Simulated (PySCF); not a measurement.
What binds to formaldehyde, and how strongly

Gas-phase complexes of formaldehyde, each in one structure from a short search with a few starts, optimised by PBE0-D3(BJ)/def2-SVPD or PBE0-D3(BJ)/def2-TZVPD; other ways of binding may lie lower. Energies in kcal/mol, wB97M-D3(BJ)/def2-TZVPD, counterpoise-corrected (PySCF): interaction is complex less parts frozen as they stand in it, binding adds what it costs to deform them. Contacts are written partner···formaldehyde; electrostatic, Pauli and orbital are terms of the uncorrected same energy, whose rest is dispersion or correlation.

2 other partners are left out, for which the search missed the form known or expected to bind best.

Frequency runs check only 3 of the 6 structures; these show no clear imaginary mode. 1 further partner within 0.25 kcal/mol of a listed one is not ranked.

(1) Order these partners of formaldehyde by binding energy, strongest first: formic acid, bromide, hydrogen bromide, acetylene, hydrogen fluoride, sulfur dioxide.

Results:

(1) bromide (-10.0), formic acid (-9.4), hydrogen fluoride (-8.3), sulfur dioxide (-5.2), hydrogen bromide (-4.5), acetylene (-3.2).
| partner | contact | distance (Å) | binding | interaction | electrostatic | Pauli | orbital |
| --- | --- | --- | --- | --- | --- | --- | --- |
| bromide | Br···C | 3.11 | -10.0 | -10.2 | -15.4 | 12.9 | -6.8 |
| formic acid | H···O | 1.72 | -9.4 | -10.2 | -17.9 | 18.9 | -9.7 |
| hydrogen fluoride | H···O | 1.68 | -8.3 | -8.6 | -14.1 | 14.5 | -8.2 |
| sulfur dioxide | S···O | 2.58 | -5.2 | -6.0 | -14.7 | 19.3 | -8.8 |
| hydrogen bromide | H···O | 1.82 | -4.5 | -4.8 | -11.5 | 15.2 | -7.4 |
| acetylene | H···O | 2.31 | -3.2 | -3.2 | -4.4 | 3.7 | -1.4 |

Time and hardware: 10 timed runs behind this (inputs of 5 to 9 atoms) took 13 s to 4.8 min of wall time each (median 37 s), on one thread of various Arm Neoverse and Intel Xeon processors. The hosts were shared, so the times are rough.
